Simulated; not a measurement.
Program: an electronic-structure code.

input.yaml

```yaml
crystal:
  periodic: [false, false, false]
  atoms:
    - { symbol: B, position_ang: [0.091563, -0.774838, 0.150223] }
    - { symbol: "N", position_ang: [-0.05231, -0.211334, 1.423233] }
    - { symbol: H, position_ang: [-0.935859, -0.198237, 1.93725] }
    - { symbol: H, position_ang: [0.732768, 0.197786, 1.932627] }
    - { symbol: H, position_ang: [1.161864, -0.781345, -0.410908] }
    - { symbol: Cl, position_ang: [-1.324454, -1.501901, -0.667772] }
    - { symbol: H, position_ang: [-0.569399, 3.235763, 1.422729] }
    - { symbol: H, position_ang: [-0.474872, 2.487906, 1.278018] }
basis:
  gaussian: { orbitals: def2-SVP }
hamiltonian:
  xc: blyp
  dispersion: d4
neb:
  order_check: false
  images: 5
  f_tol: 0.05
  max_iterations: 8
  final_atoms:
    - { symbol: B, position_ang: [0.04600907, 0.32927883, 0.07638938] }
    - { symbol: "N", position_ang: [-0.22014101, 0.3605136, 1.70736399] }
    - { symbol: H, position_ang: [-0.45936076, -0.58528112, 2.04664556] }
    - { symbol: H, position_ang: [0.60628248, 0.6954466, 2.22845498] }
    - { symbol: H, position_ang: [1.01628565, -0.39690706, -0.07733716] }
    - { symbol: Cl, position_ang: [-1.5391695, -0.41748772, -0.60184065] }
    - { symbol: H, position_ang: [0.19927606, 1.49613141, -0.25095399] }
    - { symbol: H, position_ang: [-1.01988098, 0.97210546, 1.93667789] }
  initial_path: idpp
  optimiser: cg
```

Launched with:

```bash
$ dft run input.yaml --threads 2 --pin off --max-ram 3072MiB --backend cpu --events-out ev --progress --plain --runs-dir out
```

Task: What does the program answer?

Result: The input was rejected before any iteration.

```
Error: YAML parse error: error: line 32 column 14: unknown variant `cg`, expected one of quadratic_models, fire, lbfgs
  --> <input>:32:14
   |
30 |     - { symbol: H, position_ang: [-1.01988098, 0.97210546, 1.93667789] }
31 |   initial_path: idpp
32 |   optimiser: cg
   |              ^ unknown variant `cg`, expected one of quadratic_models, fire, lbfgs
```

Timing: a run of the BLYP-D4/def2-SVP path search behind this (8 atoms in its input) lasted 0.04 s of wall time on 2 threads of Intel Xeon Platinum 8259CL (Skylake/Cascade Lake). The host was shared, so the time is rough. The program was a development build.
